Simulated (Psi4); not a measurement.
# CH2NO (SMILES N[C]=O) at UPBE/pcseg-4 (density fitting, sweep point 5)

What is the vertical ionisation energy of CH2NO at UPBE/pcseg-4 (density fitting, sweep point 5)? 

Program for the calculation: Psi4 1.11.

## (1) The structure to begin with

CH2NO: 5 atoms, total charge 0, spin state doublet. As SMILES, `N[C]=O`. Geometry: relaxed at GFN2-xTB.

Bond lengths: N1–C2 1.320 Å, C2–O3 1.201 Å, N1–H4 1.005 Å, N1–H5 1.021 Å. Angles: N1–C2–O3 132.7°, C2–N1–H4 120.2°, C2–N1–H5 123.0°, H4–N1–H5 116.8°.

## (2) The energy at UPBE/pcseg-4 (density fitting, sweep point 5)

File calc.inp:

```
memory 1.6 GB

molecule {
  0 2
  N     -0.63269920     0.55017486    -0.47186461
  C      1.50486450    -0.60374860     0.09762325
  O      2.10133766    -1.98462817     1.79661932
  H     -0.74128287     1.65152615    -2.01624329
  H     -2.23220119     0.38667576     0.59386533
  units bohr
  symmetry c1
}

set basis pcseg-4
set reference uks
set puream true
set scf_type df
set dft_radial_points 99
set dft_spherical_points 590
set maxiter 150

e, wfn = energy('pbe', return_wfn=True)
```

Started as:

```
$ psi4 -n 1 calc.inp calc.out
```

calc.out:

```text
[...]
  Running in c1 symmetry.
[...]
  Nuclear repulsion =   64.457527929621492
[...]
  Multiplicity = 2
[...]
  Nalpha       = 12
  Nbeta        = 11
[...]
    Number of basis functions: 425
[...]
   @DF-UKS iter   1:  -168.80992366466498   -9.93880e-02   2.16932e-03 DIIS/ADIIS
[...]
   @DF-UKS iter   9:  -169.14086345357094   -2.81296e-07   4.31522e-07 DIIS
[...]
   @S^2 Observed:                7.524219868E-01
[...]
    Orbital Energies [Eh]
    ---------------------
    Alpha Occupied:
       1A    -18.772704     2A    -14.042980     3A     -9.986242
       4A     -0.986687     5A     -0.866998     6A     -0.575162
       7A     -0.517336     8A     -0.427051     9A     -0.390286
      10A     -0.348444    11A     -0.272822    12A     -0.169339
    Alpha Virtual:
      13A     -0.031033    14A     -0.024139    15A      0.001097
      16A      0.035403    17A      0.036700    18A      0.059376
      19A      0.068829    20A      0.089935    21A      0.098848
      22A      0.121232    23A      0.138812    24A      0.156039
      25A      0.157794    26A      0.176520    27A      0.208482
[...]
  @DF-UKS Final Energy:  -169.14086345357094
   => Energetics <=
    Nuclear Repulsion Energy =             64.4575279296214916
    One-Electron Energy =                -357.4536510876873763
    Two-Electron Energy =                 145.2852112696565428
    DFT Exchange-Correlation Energy =     -21.4299515651616090
    Empirical Dispersion Energy =           0.0000000000000000
    VV10 Nonlocal Energy =                  0.0000000000000000
    Total Energy =                       -169.1408634535709439
[...]
 Multipole Moments:
 ------------------------------------------------------------------------------------
     Multipole            Electronic (a.u.)      Nuclear  (a.u.)        Total (a.u.)
 ------------------------------------------------------------------------------------
 L = 1.  Multiply by 2.5417464519 to convert [e a0] to [Debye]
 Dipole X            :          1.3048712           -2.3671758           -1.0623046
 Dipole Y            :         -0.8780167            1.6648328            0.7868160
 Dipole Z            :          0.6002211           -1.1937699           -0.5935488
 Magnitude           :                                                    1.4490930
[...]
```

Run time: 74 s. Hardware: 1 thread of Intel Xeon 6975P-C (Granite Rapids), shared host; peak memory 1.4 GiB.

## (3) The singlet cation at the same level

File job.inp:

```
memory 1600 MB

molecule {
  1 1
  N     -0.63269920     0.55017486    -0.47186461
  C      1.50486450    -0.60374860     0.09762325
  O      2.10133766    -1.98462817     1.79661932
  H     -0.74128287     1.65152615    -2.01624329
  H     -2.23220119     0.38667576     0.59386533
  units bohr
  symmetry c1
}

set basis pcseg-4
set puream true
set scf_type df
set dft_radial_points 99
set dft_spherical_points 590

result = energy("pbe")
print_variables()
```

Started as:

```
$ psi4 -n 1 job.inp job.out
```

job.out:

```text
[...]
  Running in c1 symmetry.
[...]
  Nuclear repulsion =   64.457527929621492
[...]
  Multiplicity = 1
[...]
  Nalpha       = 11
  Nbeta        = 11
[...]
    Number of basis functions: 425
[...]
   @DF-RKS iter   1:  -168.58226206705103    1.28274e-01   1.90788e-03 DIIS/ADIIS
[...]
   @DF-RKS iter   9:  -168.82125161878761   -3.83958e-07   4.18139e-07 DIIS
[...]
    Orbital Energies [Eh]
    ---------------------
    Doubly Occupied:
       1A    -19.138331     2A    -14.343964     3A    -10.356538
       4A     -1.320018     5A     -1.164463     6A     -0.866336
       7A     -0.796828     8A     -0.747588     9A     -0.701125
      10A     -0.662533    11A     -0.567119
[...]
  @DF-RKS Final Energy:  -168.82125161878761
   => Energetics <=
    Nuclear Repulsion Energy =             64.4575279296214916
    One-Electron Energy =                -350.1724529335646139
    Two-Electron Energy =                 137.9492627780834084
    DFT Exchange-Correlation Energy =     -21.0555893929279137
    Empirical Dispersion Energy =           0.0000000000000000
    VV10 Nonlocal Energy =                  0.0000000000000000
    Total Energy =                       -168.8212516187876133
[...]
 Multipole Moments:
 ------------------------------------------------------------------------------------
     Multipole            Electronic (a.u.)      Nuclear  (a.u.)        Total (a.u.)
 ------------------------------------------------------------------------------------
 L = 1.  Multiply by 2.5417464519 to convert [e a0] to [Debye]
 Dipole X            :          1.4747641           -2.3671758           -0.8924118
 Dipole Y            :         -0.7813354            1.6648328            0.8834974
 Dipole Z            :          0.3715222           -1.1937699           -0.8222477
 Magnitude           :                                                    1.5010189
[...]
```

Run time: 45 s. Hardware: 1 thread of Intel Xeon 6975P-C (Granite Rapids), shared host; peak memory 1.4 GiB.

## (4) Outcome

Level: UPBE/pcseg-4 (density fitting, sweep point 5).

| quantity | value |
| --- | --- |
| doublet CH2NO: total energy | -169.14086 Eh |
| doublet CH2NO: dipole moment | 3.68 D |
| doublet CH2NO: HOMO energy (highest over α and β) | -4.61 eV |
| doublet CH2NO: LUMO energy (lowest over α and β) | -2.98 eV |
| doublet CH2NO: ⟨S²⟩ | 0.752 |
| singlet cation: total energy | -168.82125 Eh |
| singlet cation: HOMO energy | -15.43 eV |
| singlet cation: LUMO energy | -12.86 eV |
| singlet cation: HOMO–LUMO gap | 2.57 eV |
| vertical ionisation energy (to the singlet cation) | 8.697 eV |

In words: Removing an electron at fixed nuclei costs 8.70 eV (839 kJ/mol). Only the singlet of the ionised species was computed; a triplet could lie lower.
